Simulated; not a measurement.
Reaction (substitution at a C–O bond): `N=C(F)CO` + HCl → `N=C(F)CCl` + H₂O

Program: an electronic-structure code. Geometries: PBE0-D4/def2-TZVP. ΔE: electronic, gas phase. CCSD(T)/CBS is the MP2 limit (def2-TZVPP, def2-QZVPP) plus CCSD(T) − MP2 in def2-TZVPP, frozen cores. This one scheme is used for every species. Functionals use def2-TZVPP. Each species was taken in one conformer, which may not be the lowest.

| level | ΔE (kJ/mol) | difference from CCSD(T)/CBS |
| --- | --- | --- |
| r2SCAN-D4 | -13.9 | 6.7 |
| r2SCAN0-D4 | -13.8 | 6.8 |
| BHLYP-D4 | -11.5 | 9.1 |
| r2SCANh | -13.4 | 7.2 |
| CAM-B3LYP | -8.1 | 12.5 |
| LC-ωPBE | -11.6 | 9.0 |
| MP2/def2-SVP | -0.7 | 19.9 |
| CCSD/def2-SVP | 5.8 | 26.4 |
| CCSD(T)/def2-SVP | 4.9 | 25.5 |
| HF/def2-TZVPP | -3.4 | 17.2 |
| CCSD(T)/CBS | -20.6 | 0 |

(1) What do rigid-rotor, harmonic-oscillator terms from PBE0-D4/def2-TZVP frequencies (298.15 K, 1 bar) make of the CCSD(T)/CBS value? (An estimate is asked.)

Largest T1 diagnostic among the species: 0.012.

## Answers

(1) The calculation gave: ΔZPE = +2.1 kJ/mol, ΔH = -17.8 kJ/mol, ΔS = 7 J/(mol·K), ΔG = -20.0 kJ/mol.

In def2-TZVPP, CCSD(T) changes the Hartree–Fock value by −10.6 kJ/mol (the triples alone add −2.2 kJ/mol) and MP2 changes it by −18.0 kJ/mol. At CCSD(T), def2-SVP lies +25.5 kJ/mol from the extrapolated value and def2-TZVPP +6.6 kJ/mol.

CCSD(T)/CBS has its own doubt, a few kJ/mol and more with outer-core shells, so smaller differences from it don't rank the levels.

Wall times of runs on species here (2 to 9 atoms): CCSD(T)/def2-QZVPP single point (2 runs), 0.95 to 1.4 s each; CCSD(T)/def2-SVP single point (4 runs), 0.1 to 5.5 s each; PBE0-D4/def2-TZVP relaxation (4 runs), 0.65 to 36 s each; PBE0-D4/def2-TZVP vibrational analysis (4 runs), 0.8 s to 2.4 min each. They ran on 2 threads of Arm Neoverse V1 (where recorded). Some hosts were shared, so the times are rough. The program was a development build.
